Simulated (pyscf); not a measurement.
Homolytic dissociation enthalpies at 298 K of Al–O, Ga–O, In–O bonds in 8 gas-phase molecules, in kcal/mol. Single points on ωB97X-D3(BJ)/def2-SVP structures (PySCF, gas phase). MP2 and CC: frozen core, UHF for open shells. ΔMP2 is the change of the MP2 total energy from the triple- to the quadruple-zeta basis. Both columns use the same structures and thermal terms. Rows were drawn at random from the closed-shell molecules with such a bond whose radicals are computed, keep their shape and have no isomer in the data more than 5 kcal/mol lower.

```tsv
row	molecule	radicals	PBE/def2-TZVP	CCSD(T)/def2-TZVPP + ΔMP2(QZVPP)
1	HO–Al(OH)–F	OH• + [HO–Al–F]•	124.0	129.2
2	HO–InH₂	OH• + InH₂•	92.6	94.5
3	HO–GaH–AsH₂	OH• + [HGa–AsH₂]•	104.3	108.3
4	HO–Al(Cl)–Cl	OH• + [Cl–Al–Cl]•	122.2	?
5	HO–GaH–PH₂	OH• + [H₂P–GaH]•	104.7	108.8
6	HO–Al(OH)–OH	OH• + [HO–Al–OH]•	124.3	129.8
7	HO–Ga(F)–F	OH• + [F–Ga–F]•	98.3	104.4
8	HO–AlH–OH	OH• + [HO–AlH]•	124.8	130.0
```

Q: Fit a line that carries the PBE values to the last column and predict row 4.

A: In the 7 complete rows the last column lies 1.9 to 6.1 kcal/mol from PBE (mean 4.6, median 5.2). Least squares gives y = -2.1 + 1.06·x with residuals of 1.1 kcal/mol (root mean square). For row 4: -2.1 + 1.06 × 122.2 = 127.4 kcal/mol. The computed value is 127.8 kcal/mol, 0.4 over the line. The CCSD(T) − MP2 part came from the unnamed code, without density fitting, on the same reference. For Al the frozen core takes in every shell below the valence. For Ga, As and In it leaves the outer d shell correlated in the MP2 and CC values, and def2-TZVPP describes that shell poorly, which can shift differences by a few kcal/mol. Left out: the spin-orbit lowering of OH. Elements up to Kr have no core potential and no relativistic terms here. Elements past Kr carry the def2 core potentials, without spin-orbit coupling.
